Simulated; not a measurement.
A made-up structure of C$_{2}$H$_{4}$ClF, closed shell:

```
atom    x (Å)    y (Å)    z (Å)
  F1  -0.2503  -2.5593  -2.0389
  C2  -0.1347   0.6749   0.3652
  C3   0.2921  -0.6159  -0.2713
 Cl4  -0.7674  -1.0820  -1.6208
  H5  -0.2478   1.4649  -0.3820
  H6   0.6191   0.9759   1.1020
  H7   0.2708  -1.4284   0.4546
  H8   1.3027  -0.5137  -0.6681
```

It is relaxed with PBE-D4/def2-SVP and then PBE0-D4/def2-TZVP. Atoms count as bonded within 1.22 times the sum of their covalent radii (H–H: 0.88 Å). The end point is not checked to be a true minimum.

Problem. Does its bonding change? (Judge from chemistry; the calculation decides.)

Solution. Computed: Yes. Formed: none; broken: C3–Cl4.

Where it ends: The first stage lowers the energy by 4.18 eV in 16 steps. It ends as a complex of C₂H₄ (C=C) + ClF:
```xyz
8
angstrom
F -1.5630 -2.3537 -2.4545
C 0.0556 0.5448 0.1142
C 1.0528 -0.3455 0.1423
Cl -0.7070 -1.3618 -1.4103
H 0.0357 1.3496 -0.6110
H -0.7541 0.5106 0.8335
H 1.0873 -1.1334 0.8854
H 1.8771 -0.2943 -0.5591
```

For scale, one of the runs: PBE0-D4/def2-TZVP relaxation, 154 basis functions, launched by `dft run in.yaml --threads 2 --pin off --events-out ev --progress --plain --max-ram 4352MiB`. The run took about 19 s on 2 CPU threads of an Arm Neoverse V2 (shared host).
